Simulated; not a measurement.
in.yaml

```yaml
crystal:
  periodic: [false, false, false]
  atoms:
    - {symbol: Ga, position_ang: [0.000000, 0.000000, 0.000000]}
    - {symbol: Br, position_ang: [0.000000, 0.000000, 2.532600]}
basis:
  gaussian: {orbitals: cc-pVTZ, fitting: {mean_field: def2-universal-jkfit}}
total_charge: 1
magnetization: {spin_polarized: true, initial_magnetization: 5}
correlation: {method: ccsd_t, electrons: outside_noble_gas}
```

```sh
$ dft run in.yaml --threads 1 --pin off --events-out ev --progress --plain --max-ram 2393MiB
```

Log:

```
532 factors; integrals over basis functions are off by at most 2.7e-1 eV
mean field evaluation 1: about -122317.1813 eV, gradient 1.2e1 eV
mean field evaluation 2: about -122319.0800 eV, gradient 6.1e0 eV
mean field evaluation 4: about -122319.5722 eV, gradient 1.2e0 eV
mean field evaluation 8: about -122319.6010 eV, gradient 2.5e-6 eV
mean field evaluation 16: about -122318.7567 eV, gradient 4.7e-1 eV
mean field evaluation 32: about -122319.5964 eV, gradient 3.6e-1 eV
mean field evaluation 64: about -122318.1481 eV, gradient 2.8e-2 eV
mean field evaluation 96: about -122318.7577 eV, gradient 3.4e-1 eV
mean field evaluation 128: about -122317.5862 eV, gradient 1.4e-3 eV
mean field evaluation 160: about -122318.1210 eV, gradient 1.1e0 eV
mean field evaluation 192: about -122318.1481 eV, gradient 2.7e-3 eV
mean field evaluation 224: about -122317.5855 eV, gradient 1.6e-1 eV
mean field -122319.60098773 eV, -4495.1624250957 hartree, gradient 2.5e-6 eV, S^2 8.761991; 12 other end points of the search recorded, 0 dependent functions left out
determinant -122319.60098773 eV, -4495.1624250957 hartree, with singles and doubles -122323.57324562 eV, -4495.3084028805 hartree
determinant -122318.75936676 eV, -4495.1314960955 hartree, with singles and doubles -122322.68965259 eV, -4495.2759314357 hartree
determinant -122318.14811982 eV, -4495.1090331848 hartree, with singles and doubles -122322.20795620 eV, -4495.2582294200 hartree
determinant -122317.58615097 eV, -4495.0883812103 hartree, with singles and doubles -122321.55110505 eV, -4495.2340905853 hartree
determinant -122317.41902315 eV, -4495.0822393763 hartree, with singles and doubles -122321.38119165 eV, -4495.2278463832 hartree
28 core orbitals not correlated, not the lowest: weight in the atoms' cores, before any rotation towards them, 0.977 or more for the frozen orbitals, at most 0.022 for the correlated occupied ones
reference -122319.60098773 eV, -4495.1624250957 hartree; 7, 2 occupied and 51, 56 virtual orbitals, 532 factors
second order -3.32457611 eV of doubles, -0.00000000 eV of singles
cycle   1  -3.97435245 eV  change   -2.6e-1 eV  update   1.5e-2
cycle   2  -3.98543181 eV  change   -1.1e-2 eV  update   4.5e-3
cycle   3  -3.98785036 eV  change   -2.4e-3 eV  update   1.4e-3
cycle   4  -3.98840636 eV  change   -5.6e-4 eV  update   5.4e-4
cycle   5  -3.98847888 eV  change   -7.3e-5 eV  update   2.0e-4
cycle   6  -3.98850267 eV  change   -2.4e-5 eV  update   7.7e-5
cycle   7  -3.98851732 eV  change   -1.5e-5 eV  update   3.5e-5
cycle   8  -3.98852770 eV  change   -1.0e-5 eV  update   1.9e-5
cycle   9  -3.98853307 eV  change   -5.4e-6 eV  update   9.7e-6
perturbative correction -0.12133125 eV, -0.0044588411 hartree
Total energy: -122323.71085205 eV, -4495.3134598237 hartree
```

Ran on 1 thread of AMD EPYC 7B13, shared host: 19 s wall, 0.21 GiB peak host memory.
